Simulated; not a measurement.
A barrier at the coupled-cluster level

Start structure (C$_{2}$H$_{5}$Cl$_{2}$ (charge -1), singlet), relaxed at PBE0-D4/def2-TZVPD:

```
9
angstrom
Cl -2.1642 -0.7998 -0.6485
C -0.6343 -0.2993 0.2037
C 0.3667 0.2771 -0.7544
Cl 1.7456 0.3312 2.4473
H -0.2567 -1.1863 0.7045
H -0.9269 0.4152 0.9680
H -0.0250 1.1682 -1.2514
H 0.6533 -0.4511 -1.5173
H 1.2415 0.5448 -0.1521
```

The step: [C₂H₅Cl ([CH3][CH2][Cl]) + Cl]⁻ → [C₂H₅Cl ([CH3][CH2][Cl]) + Cl]⁻; bonds formed: C2–Cl4; bonds broken: Cl1–C2. Basis: def2-TZVPPD and def2-QZVPPD; cores frozen in the correlated methods. Extrapolation: Hartree–Fock as exp(−7.88 √X), correlation as X^−2.97. Energies below are by CCSD(T) at an estimated basis limit (MP2 extrapolated from triple and quadruple zeta, plus CCSD(T) − MP2 in triple zeta).

(1) What are the electronic barrier and the energy of the step, from the start structure to the end structure? (Judge from chemistry; the value comes from the calculation.)

No T1 diagnostic of these runs exceeds 0.017.

Answers

(1) The calculation gives: Barrier 17.41 kcal/mol; step energy 0.00 kcal/mol (both ends alike: a degenerate step); reverse barrier, their difference, 17.41 kcal/mol. Barrier and step energy count from the start structure, the reverse barrier from the end structure.

The saddle point: One imaginary mode of 393i cm⁻¹.
```csv
pair,start (Å),saddle (Å),end (Å)
C2–Cl4,3.33,2.38,1.82
Cl1–C2,1.82,2.35,3.33
```

Zero-point energy (harmonic, PBE0-D4): ZPE is 41.91 kcal/mol at the start and 41.13 kcal/mol at the saddle, so the barrier goes from 17.41 to 16.63 kcal/mol.

Labels in which every atom is bracketed show which atoms are joined, not bond orders.

For scale, one of the runs: CCSD(T)/def2-TZVPPD, 261 basis functions, launched by `dft run in.yaml --threads 4 --pin off --events-out ev --progress --plain --max-ram 9574MiB`. Time: 110 s of wall clock on 4 CPU threads of a Oxide Virtual Turin-like; the host was shared. Peak host memory: 6 GiB.
